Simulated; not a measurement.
## A barrier at the coupled-cluster level

Start structure (CH9NSi, closed shell), relaxed at PBE0-D4/def2-TZVP:

```
12
angstrom
Si 0.4049 0.0978 1.5692
N 0.5618 -0.1331 -0.1260
C -0.2890 -1.0330 -0.8758
H 1.3665 1.1594 1.9631
H -0.9942 0.5116 1.8597
H 0.6796 -1.1124 2.4038
H -0.6003 1.9312 -1.2981
H -0.9926 2.4018 -1.7290
H 1.4800 -0.0213 -0.5260
H -0.3472 -0.7303 -1.9252
H -1.3056 -0.9909 -0.4754
H 0.0361 -2.0810 -0.8403
```

The step: CH₇NSi ([CH3][NH][SiH3]) + H₂ → CH₅N ([CH3][NH2]) + SiH₄; bonds formed: Si1–H8, N2–H7; bonds broken: Si1–N2, H7–H8. Computed with an electronic-structure code (basis: def2-TZVPP and def2-QZVPP); correlated methods freeze the cores. Extrapolation: Hartree–Fock as exp(−7.88 √X), correlation as X^−2.97. Energies below are by CCSD(T) at an estimated basis limit (MP2 extrapolated from triple and quadruple zeta, plus CCSD(T) − MP2 in triple zeta).

Task: What are the electronic barrier and the energy of the step, from the start structure to the end structure? (An estimate is asked for; the value comes from the calculation.)

Result: Computed: Barrier 196.5 kJ/mol; step energy 14.9 kJ/mol (uphill); reverse barrier, their difference, 181.6 kJ/mol. Barrier and step energy count from the start structure, the reverse barrier from the end structure.

The saddle point: One imaginary mode of 1346i cm⁻¹.
| pair | start (Å) | saddle (Å) | end (Å) |
| --- | --- | --- | --- |
| Si1–H8 | 4.26 | 1.91 | 1.48 |
| N2–H7 | 2.64 | 1.20 | 1.01 |
| Si1–N2 | 1.72 | 1.87 | 2.87 |
| H7–H8 | 0.75 | 1.16 | 3.03 |

Zero-point energy (harmonic, PBE0-D4): ZPE is 239.3 kJ/mol at the start and 245.2 kJ/mol at the saddle, so the barrier goes from 196.5 to 202.4 kJ/mol.

No T1 diagnostic of these runs exceeds 0.012.

Labels in which every atom is bracketed show which atoms are joined, not bond orders.

For scale, one of the runs: CCSD(T)/def2-TZVPP, 230 basis functions, launched by `dft run in.yaml --threads 4 --pin off --events-out ev --progress --plain --max-ram 9574MiB`. Time: 61 s of wall clock on 4 CPU threads of an Arm Neoverse V1; the host was shared. Peak host memory: 3.9 GiB.
